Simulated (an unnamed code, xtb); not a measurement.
**Ligand exchange: C2H3F3 + NaSH → CHF3S + CH3Na**

Species: C2H3F3 (1,1,1-trifluoroethane) `CC(F)(F)F`, singlet; NaSH `[Na][SH]`, singlet; CHF3S (trifluoromethanethiol) `FC(F)(F)S`, singlet; CH3Na `[CH3][Na]`, singlet. The partners trade CH3 for SH: C–CH3 and Na–SH bonds give way to C–SH and Na–CH3.

Shapes, held fixed at every level: PBE0-D4/def2-TZVP. Programs: unnamed code, xtb 6.7.1. The zero-point and thermal change to 298 K, harmonic and unscaled (PBE0-D4/def2-TZVP), is -9.4 kJ/mol.

| level | kind | ΔH(298 K) (kJ/mol) | less CCSD(T)/def2-TZVPP | core time (sum over the molecules) |
| --- | --- | --- | --- | --- |
| GFN1-xTB | semi-empirical | +187.1 | -55.2 | – |
| HF/def2-TZVPP | Hartree–Fock | +281.5 | +39.2 | – |
| r2SCAN-D4/def2-TZVPP | meta-GGA | +241.7 | -0.6 | 14 s |
| PBE0-D4/def2-TZVPP | global hybrid | +238.4 | -3.9 | 8.8 s |
| r2SCAN0-D4/def2-TZVPP | global hybrid | +252.9 | +10.6 | 14 s |
| wB97M-V/def2-TZVPP | range-separated hybrid | +236.8 | -5.5 | 32 s |
| wB97X-V/def2-TZVPP | range-separated hybrid | +244.4 | +2.1 | 25 s |
| B2PLYP/def2-TZVPP | double hybrid | +238.3 | -4.0 | 16 s |
| CCSD(T)/def2-TZVPP | coupled cluster or CI | +242.3 | 0.0 | 2.1 min |

The highest level, CCSD(T)/def2-TZVPP, gives ΔH(298 K) = +242.3 kJ/mol; the levels span +187.1 to +281.5. The column of differences is taken from that level and isn't an error. No measured value is set beside it here. Outer-core shells of Na are correlated in most correlated rows, in sets that cover them unevenly. Core time is wall time times threads, on shared x86 and Arm servers, and rough.

Run times, on various AMD EPYC, Arm Neoverse and Intel Xeon processors (where recorded): PBE0-D4/def2-TZVP vibrational analysis in the unnamed code (4 runs, 3 to 8 atoms), 5.5 to 60 s each on 2 threads. The times give a sense of scale. Some hosts were shared with other jobs. The unnamed code was a development build.
